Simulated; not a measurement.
Input file:

```yaml
crystal:
  periodic: [false, false, false]
  atoms:
    - {symbol: Si, position_ang: [0.300000, 0.050000, 2.272000]}
    - {symbol: C, position_ang: [0.000000, 0.000000, 1.972000]}
basis:
  gaussian: {orbitals: cc-pVDZ}
correlation: {method: sc_nevpt2, electrons: all, active_space: {window: {electrons: 6, orbitals: 5}}}
accuracy: high
scf: {lower_state_search: off}
```

```sh
$ dft run in.yaml --threads 1 --pin off --events-out ev --progress --plain --max-ram 2393MiB
```

Question: What does the program do with this input?

Answer: Converged. The input was made wrong on purpose (atoms on top of each other), so the run isn't a sound calculation of what was asked.
```
these checks for a lower state are left out or cut short: stability, starts, cluster_reference, orbital_swaps, neighbouring_geometries, increment
567 factors; integrals over basis functions are off by at most 3.2e-9 eV
mean field evaluation 1: about -8459.9183 eV, gradient 4.6e1 eV
mean field evaluation 2: about -8460.0508 eV, gradient 4.6e1 eV
mean field evaluation 4: about -8464.9600 eV, gradient 2.1e0 eV
mean field evaluation 8: about -8464.9859 eV, gradient 5.6e-5 eV
mean field -8464.98592592 eV, -311.0824950042 hartree, gradient 7.0e-8 eV, S^2 0.000000; 0 other end points of the search recorded, 0 dependent functions left out
reference -8464.98592592 eV, -311.0824950042 hartree; 10, 10 occupied and 22, 22 virtual orbitals, 567 factors
state -8465.97549709 eV, -311.1188610738 hartree
state -8465.97549709 eV, -311.1188610738 hartree; corrected -8469.15611706 eV, -311.2357467018 hartree
Total energy: -8469.15611706 eV, -311.2357467018 hartree
Checks for a lower state left out: stability, starts, cluster_reference, orbital_swaps, neighbouring_geometries, increment
```

The calculation behind this (2 atoms in its input) took 0.51 s (wall time) on one thread of Arm Neoverse V2. The host was shared, so the time is rough. The program was a development build.
